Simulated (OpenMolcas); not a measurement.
# C3H6S2 (SMILES C1CSSC1): a chain of runs

We compute a single-point energy (singlet C3H6S2, HF/ANO-S-MB), then the vertical excitations (singlet C3H6S2, CASSCF(6,6)/ANO-S-VDZP), then the excited states (singlet C3H6S2, CASPT2(6,6)/ANO-S-VDZP), then the energy (singlet C3H6S2, CASPT2(6,6)/ANO-S-VDZP) of C3H6S2. 

Program for the calculation: OpenMolcas 26.06.

## Step 1: The molecule

The species is C3H6S2 (11 atoms), meant as a singlet with charge 0. SMILES: `C1CSSC1`. Geometry: relaxed at GFN2-xTB. This is one conformer, not always the lowest.

Bond lengths: C1–C2 1.535 Å, C2–S3 1.828 Å, S3–S4 2.047 Å, C1–C5 1.535 Å, S4–C5 1.828 Å, C1–H6 1.091 Å, C1–H7 1.091 Å, C2–H8 1.090 Å, C2–H9 1.087 Å, C5–H10 1.087 Å, C5–H11 1.089 Å. Some angles: C1–C2–S3 109.2°, C2–C1–C5 111.7°, C2–S3–S4 91.0°, S3–S4–C5 91.1°, C1–C5–S4 109.1°, C1–C2–H8 111.3°, C1–C2–H9 112.6°, S3–C2–H8 107.1°, S3–C2–H9 106.9°, C2–C1–H6 110.0°.

## Step 2: The energy at HF/ANO-S-MB (run 1)

The input, step1.inp:

```
>>> EXPORT MOLCAS_PRINT=2

&GATEWAY
  Coord
  11
  bohr
  C     -0.75949983     1.15893124     0.41101543
  C     -0.03443081    -1.02476068     2.17732354
  S      2.59310109    -2.78466262     0.78947088
  S      0.94556226    -2.62095565    -2.70625789
  C      0.22850568     0.73077599    -2.28205217
  H      0.01944528     2.92932116     1.12272409
  H     -2.81314080     1.32891210     0.38724268
  H     -1.59500444    -2.34738000     2.41025119
  H      0.59231576    -0.37475159     4.02214978
  H     -1.15059755     1.23300850    -3.71918888
  H      1.97374335     1.77154265    -2.61265975
  Basis = ANO-S-MB
  Group = NoSym

&SEWARD

&SCF
  PrOrbitals = 1 1
```

Launch:

```console
$ export MOLCAS_MEM=1860
$ pymolcas step1.inp > step1.log
```

What it wrote:

```text
--- Start Module: gateway ---
[...]
--- Stop Module: gateway /rc=_RC_ALL_IS_WELL_ ---
--- Start Module: seward ---
[...]
      Basis functions           39
--- Stop Module: seward /rc=_RC_ALL_IS_WELL_ ---
[...]
--- Start Module: scf ---
[...]
       Convergence after   9 Iterations
[...]
::    Total SCF energy                               -911.7586091113
[...]
      Total spin, S                                     0.0000000000
[...]
      Total electronic charge=   56.000000
      Total            charge=   -0.000000
[...]
      Dipole Moment (debye):
      Origin of the operator (angstrom)=    0.5160   -0.7882   -0.2795
                   X= -1.1246E+00               Y=  1.7181E+00               Z=  6.1002E-01           Total=  2.1422E+00
      Quadrupole Moment (debye*angstrom):
[...]
--- Stop Module: scf /rc=_RC_ALL_IS_WELL_ ---
[...]
```

Run time: 2.7 s. Hardware: 1 thread of Arm Neoverse V1, shared host; peak memory 0.37 GiB.

## Step 3: The vertical excitations at CASSCF(6,6)/ANO-S-VDZP (RICD fitting, 3 states averaged) (run 2)

The input, step2.input:

```
* C3H6S2 CASSCF
>>> EXPORT MOLCAS_PRINT=2

&GATEWAY
  Coord
  11
  bohr
  C     -0.75949983     1.15893124     0.41101543
  C     -0.03443081    -1.02476068     2.17732354
  S      2.59310109    -2.78466262     0.78947088
  S      0.94556226    -2.62095565    -2.70625789
  C      0.22850568     0.73077599    -2.28205217
  H      0.01944528     2.92932116     1.12272409
  H     -2.81314080     1.32891210     0.38724268
  H     -1.59500444    -2.34738000     2.41025119
  H      0.59231576    -0.37475159     4.02214978
  H     -1.15059755     1.23300850    -3.71918888
  H      1.97374335     1.77154265    -2.61265975
  Basis=ANO-S-MB
  Group=NoSym

&SEWARD

&RASSCF
  FileOrb=$CurrDir/step1.ScfOrb
  Spin=1
  Nactel=6 0 0
  Inactive=25
  Ras2=6
  CIRoot=3 3 1
  OrbListing=Nothing
>>> COPY $Project.RunFile RUNFIL1
>>> COPY $Project.RasOrb INPORB

&GATEWAY
  Coord
  11
  bohr
  C     -0.75949983     1.15893124     0.41101543
  C     -0.03443081    -1.02476068     2.17732354
  S      2.59310109    -2.78466262     0.78947088
  S      0.94556226    -2.62095565    -2.70625789
  C      0.22850568     0.73077599    -2.28205217
  H      0.01944528     2.92932116     1.12272409
  H     -2.81314080     1.32891210     0.38724268
  H     -1.59500444    -2.34738000     2.41025119
  H      0.59231576    -0.37475159     4.02214978
  H     -1.15059755     1.23300850    -3.71918888
  H      1.97374335     1.77154265    -2.61265975
  Basis=ANO-S-VDZP
  Group=NoSym
  RICD

&SEWARD
>>> COPY $Project.RunFile RUNFIL2

&EXPBAS

&RASSCF
  FileOrb=$Project.ExpOrb
  Spin=1
  Nactel=6 0 0
  Inactive=25
  Ras2=6
  CIRoot=3 3 1
  OrbListing=Nothing
  OrbAppear=Compact
```

Launch:

```console
$ export MOLCAS_MEM=1860
$ pymolcas step2.input > step2.log
```

What it wrote:

```text
[...]
      Basis functions           39
[...]
      Number of active orbitals                  6
[...]
      Spin quantum number                      0.0
[...]
      Active orbitals                            6
[...]
      Number of CSFs                           175
[...]
      Number of root(s) required                 3
[...]
      Convergence after 13 iterations
[...]
      Natural orbitals and occupation numbers for root  1
      sym 1:   1.961727   1.997705   1.996003   0.040418   0.002283   0.001865
      Natural orbitals and occupation numbers for root  2
      sym 1:   1.958076   1.952921   1.043764   1.035200   0.007069   0.002969
      Natural orbitals and occupation numbers for root  3
      sym 1:   1.925117   1.137456   1.848797   1.024579   0.058090   0.005961
      ************************************************************************************************************************
      *                                                    Final results                                                     *
[...]
::    RASSCF root number  1 Total energy:   -911.77590542
::    RASSCF root number  2 Total energy:   -911.59653400
::    RASSCF root number  3 Total energy:   -911.53204165
[...]
      Basis functions          108
[...]
      Convergence after 27 iterations
[...]
      Natural orbitals and occupation numbers for root  1
      sym 1:   1.967808   1.995813   1.987532   0.030909   0.003326   0.014612
      Natural orbitals and occupation numbers for root  2
      sym 1:   1.972428   1.960513   1.026458   1.010256   0.015376   0.014969
[...]
::    RASSCF root number  1 Total energy:   -912.21456892
::    RASSCF root number  2 Total energy:   -912.04759489
::    RASSCF root number  3 Total energy:   -911.99537218
[...]
      Total electronic charge=   56.000000
      Total            charge=   -0.000000
[...]
```

It took 21 s on 1 thread of Arm Neoverse V1, shared host; peak memory 0.37 GiB.

The roots found:

```csv
excited state,energy (eV)
1,4.544
2,5.965
```

## Step 4: The excited states at CASPT2(6,6)/ANO-S-VDZP (RICD fitting, ipea shift 0.25 Eh, pt2 variant MS, 3 states averaged) (run 3)

The input, step3.input:

```
* C3H6S2 CASPT2
>>> EXPORT MOLCAS_PRINT=2

&GATEWAY
  Coord
  11
  bohr
  C     -0.75949983     1.15893124     0.41101543
  C     -0.03443081    -1.02476068     2.17732354
  S      2.59310109    -2.78466262     0.78947088
  S      0.94556226    -2.62095565    -2.70625789
  C      0.22850568     0.73077599    -2.28205217
  H      0.01944528     2.92932116     1.12272409
  H     -2.81314080     1.32891210     0.38724268
  H     -1.59500444    -2.34738000     2.41025119
  H      0.59231576    -0.37475159     4.02214978
  H     -1.15059755     1.23300850    -3.71918888
  H      1.97374335     1.77154265    -2.61265975
  Basis=ANO-S-VDZP
  Group=NoSym
  RICD

&SEWARD

&RASSCF
  FileOrb=$CurrDir/step2.RasOrb
  Spin=1
  Nactel=6 0 0
  Inactive=25
  Ras2=6
  CIRoot=3 3 1
  OrbListing=Nothing
  OrbAppear=Compact

&CASPT2
  Multistate=all
  Imaginary=0.2

&RASSI
  NrOfJobIphs=1 all
  IphNames
  JOBMIX
  EJob
```

Launch:

```console
$ export MOLCAS_MEM=1860
$ pymolcas step3.input > step3.log
```

What it wrote:

```text
--- Start Module: gateway ---
[...]
--- Stop Module: gateway /rc=_RC_ALL_IS_WELL_ ---
[...]
      Basis functions          108
[...]
      Number of active orbitals                  6
[...]
      Spin quantum number                      0.0
[...]
      Active orbitals                            6
[...]
      Number of CSFs                           175
[...]
      Number of root(s) required                 3
[...]
      Convergence after  4 iterations
[...]
      printout of CI-coefficients larger than  0.05 for root  1
      energy=    -912.214569
      conf/sym  111111     Coeff  Weight
             1  222000  -0.98711 0.97439
            41  022200   0.09774 0.00955
            51  u2ud0d  -0.07143 0.00510
[...]
      Natural orbitals and occupation numbers for root  1
      sym 1:   1.967808   1.995814   1.987532   0.030909   0.003326   0.014612
      Natural orbitals and occupation numbers for root  2
      sym 1:   1.972428   1.960513   1.026458   1.010257   0.015374   0.014969
      Natural orbitals and occupation numbers for root  3
      sym 1:   1.965033   1.879743   1.124820   0.131224   0.886540   0.012640
      ************************************************************************************************************************
      *                                                    Final results                                                     *
[...]
::    RASSCF root number  1 Total energy:   -912.21456874
::    RASSCF root number  2 Total energy:   -912.04759506
[...]
      Total electronic charge=   56.000000
      Total            charge=   -0.000000
[...]
::    MS-CASPT2 Root  3     Total energy:   -912.67683901
[...]
::    RASSI State    1     Total energy:    -912.87297168712530
::    RASSI State    2     Total energy:    -912.72582439263601
::    RASSI State    3     Total energy:    -912.67683900996190
[...]
```

It took 15 s on 1 thread of Arm Neoverse V1, shared host; peak memory 0.1 GiB.

The roots found:

```csv
excited state,energy (eV),strength
1,4.004,0.0042
2,5.337,0.0005
```

## Step 5: The distorted shape: the energy at CASPT2(6,6)/ANO-S-VDZP (RICD fitting, ipea shift 0.25 Eh, pt2 variant SS) (run 4)

The input, step4.input:

```
* C3H6S2 CASPT2
>>> EXPORT MOLCAS_PRINT=2
&gateway
coord
11
angstrom
C       -0.510560       0.622273       0.216242
C       -0.126870      -0.533287       1.150932
S        1.263560      -1.464587       0.416512
S        0.391720      -1.377957      -1.433348
C        0.012270       0.395703      -1.208868
H       -0.098360       1.559123       0.592862
H       -1.488650       0.703230       0.204920
H       -0.952690      -1.233187       1.274192
H        0.204790      -0.189317       2.127172
H       -0.717520       0.661473      -1.969368
H        0.935810       0.946453      -1.383818
basis=ANO-S-VDZP
group=NoSym
ricd
&seward
&rasscf
fileorb=$CurrDir/step2.RasOrb
spin=1
nactel=6 0 0
inactive=25
ras2=6
orblisting=Nothing
orbappear=Compact
&caspt2
imaginary=0.2
&rassi
nrofjobiphs=1 all
iphnames
JOBMIX
ejob
```

Launch:

```console
$ export MOLCAS_MEM=1860
$ pymolcas step4.input > step4.log
```

What it wrote:

```text
--- Start Module: gateway ---
[...]
      Basis functions          108
[...]
      Number of active orbitals                  6
[...]
      Spin quantum number                      0.0
[...]
      Active orbitals                            6
[...]
      Number of CSFs                           175
[...]
      Number of root(s) required                 1
[...]
      Convergence after 65 iterations
[...]
      printout of CI-coefficients larger than  0.05 for root  1
      energy=    -912.232300
      conf/sym  111111     Coeff  Weight
             1  222000  -0.98108 0.96252
            11  220200   0.08152 0.00665
            16  220002   0.05166 0.00267
            21  2ud0ud   0.05798 0.00336
            31  202020   0.08939 0.00799
            43  022020   0.05340 0.00285
[...]
      Natural orbitals and occupation numbers for root  1
      sym 1:   1.984301   1.971193   1.968682   0.024588   0.033445   0.017792
      ************************************************************************************************************************
      *                                                    Final results                                                     *
[...]
::    RASSCF root number  1 Total energy:   -912.23230003
[...]
      Total electronic charge=   56.000000
      Total            charge=   -0.000000
[...]
--- Start Module: caspt2 ---
[...]
      E2 (Variational):          -0.6320492436
      Total energy:            -912.8643492721
[...]
      Reference weight:           0.80129
[...]
::    CASPT2 Root  1     Total energy:   -912.86434927
[...]
::    RASSI State    1     Total energy:    -912.86434927206039
[...]
  SPIN-FREE ENERGIES:
  (Shifted by EMIN (a.u.) =       -912.8643492721)
 SF State       Relative EMIN(au)   Rel lowest level(eV)    D:o, cm**(-1)
     1             0.0000000000        0.0000000000              0.0000
[...]
```

It took 34 s on 1 thread of Arm Neoverse V1, shared host; peak memory 0.094 GiB.

## Step 6: The series

```csv
run,level,integral approximation,task,partner,energy (Eh),dipole moment (D) of the reference,wall time
1,HF/ANO-S-MB,none,energy,base,-911.758609,2.14,2.7 s
2,"CASSCF(6,6)/ANO-S-VDZP (RICD fitting, 3 states averaged)",RICD,excited,base,-912.214569,3.06,21 s
3,"CASPT2(6,6)/ANO-S-VDZP (RICD fitting, ipea shift 0.25 Eh, pt2 variant MS, 3 states averaged)",RICD,excited,base,-912.872972,3.06,15 s
4,"CASPT2(6,6)/ANO-S-VDZP (RICD fitting, ipea shift 0.25 Eh, pt2 variant SS)",RICD,energy,C1–H7 0.98 Å,-912.864349,3.10,34 s
```

## Step 7: Results

| quantity | value |
| --- | --- |
| distorted shape: total energy | -912.86435 Eh |
| distorted shape: dipole moment (CASSCF density) | 3.10 D |

In run 1 the basis is minimal, so the values are rough. All runs together took 73 s, the longest 34 s.
